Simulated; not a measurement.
A run for the program: R-CCSD(T)/aug-cc-pVDZ on CH4O (SMILES CO).

Input:
```yaml
crystal:
  periodic: [false, false, false]
  atoms:
    - {symbol: C, position_ang: [-0.44998375, 0.17170259, 0.48867825]}
    - {symbol: O, position_ang: [0.79079455, 0.28184996, 1.17473437]}
    - {symbol: H, position_ang: [-1.25318139, 0.70804204, 1.00507366]}
    - {symbol: H, position_ang: [-0.70256932, -0.88704816, 0.46579180]}
    - {symbol: H, position_ang: [-0.38136734, 0.53591060, -0.54148981]}
    - {symbol: H, position_ang: [1.04205003, 1.21009986, 1.21463627]}
basis:
  gaussian:
    orbitals: aug-cc-pVDZ
magnetization: {spin_polarized: false}
correlation: {method: ccsd_t, electrons: outside_noble_gas}
scf: {lower_state_search: off}
```

The log:

```
WARN dft: RAYON_NUM_THREADS=2 ignored (pool sized by the plan → 2); use --threads N
Functional definition: HF
these checks for a lower state are left out or cut short: stability, starts, cluster_reference, orbital_swaps, neighbouring_geometries, increment
integrals: 0.07 GiB planned
791 factors; integrals over basis functions are off by at most 9.4e-4 eV
mean field: 0.13 GiB planned
mean field evaluation 1: about -3129.0712 eV, gradient 3.0e1 eV
mean field evaluation 2: about -3129.0713 eV, gradient 3.0e1 eV
mean field evaluation 4: about -3130.9615 eV, gradient 2.7e0 eV
mean field evaluation 8: about -3130.9828 eV, gradient 1.0e-4 eV
mean field -3130.98276102 eV, -115.0614942113 hartree, gradient 1.0e-6 eV, S^2 0.000000; 0 other end points of the search recorded, 0 dependent functions left out
2 core orbitals not correlated
reference -3130.98276102 eV, -115.0614942113 hartree; 7, 7 occupied and 73, 73 virtual orbitals, 791 factors
second order -9.80102266 eV of doubles, -0.00000000 eV of singles
coupled cluster: 0.23 GiB planned
cycle   1  -10.13263794 eV  change   -3.3e-1 eV  update   6.8e-2
cycle   2  -10.37598184 eV  change   -2.4e-1 eV  update   1.9e-2
cycle   3  -10.43750553 eV  change   -6.2e-2 eV  update   9.1e-3
cycle   4  -10.43529023 eV  change    2.2e-3 eV  update   1.9e-3
cycle   5  -10.43523645 eV  change    5.4e-5 eV  update   6.7e-4
cycle   6  -10.43547482 eV  change   -2.4e-4 eV  update   2.2e-4
cycle   7  -10.43540903 eV  change    6.6e-5 eV  update   7.5e-5
cycle   8  -10.43538395 eV  change    2.5e-5 eV  update   2.7e-5
cycle   9  -10.43538715 eV  change   -3.2e-6 eV  update   9.9e-6
perturbative correction -0.28452149 eV, -0.0104559719 hartree
Total energy: -3141.70266966 eV, -115.4554435874 hartree
Checks for a lower state left out: stability, starts, cluster_reference, orbital_swaps, neighbouring_geometries, increment
```

The calculation finished and met its thresholds.

Cost: about 4 core-seconds (a rough figure).
